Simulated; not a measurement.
1T (CdI2-type) PtSe₂, treated with PBE-D3(BJ) (PAW).

Rigid layers of the crystal as relaxed at this level are moved apart or together:

| run | k mesh | layer repeat (Å) | energy against free layers (meV/Å²) | gap on the mesh (eV) |
|---|---|---|---|---|
| 1 | 12×12×8 | 4.78 | -40.98 | 0.000 |
| 2 | 12×12×8 | 4.93 | -40.60 | 0.000 |
| 3 | 12×12×8 | 5.08 | -38.90 | 0.000 |
| 4 | 12×12×6 | 5.28 | -35.89 | 0.000 |
| 5 | 12×12×6 | 5.58 | -31.00 | 0.186 |
| 6 | 12×12×6 | 6.08 | -23.20 | 0.560 |
| 7 | 12×12×6 | 7.08 | -11.77 | 1.050 |
| 8 | 12×12×4 | 9.08 | -3.22 | 1.335 |

The lowest energy of these points lies at a layer repeat of 4.78 Å, the shortest one run. The stress across the layers is compressive there and tensile at 4.93 Å, so the minimum of the curve lies between these two.

Spin–orbit coupling is not included.
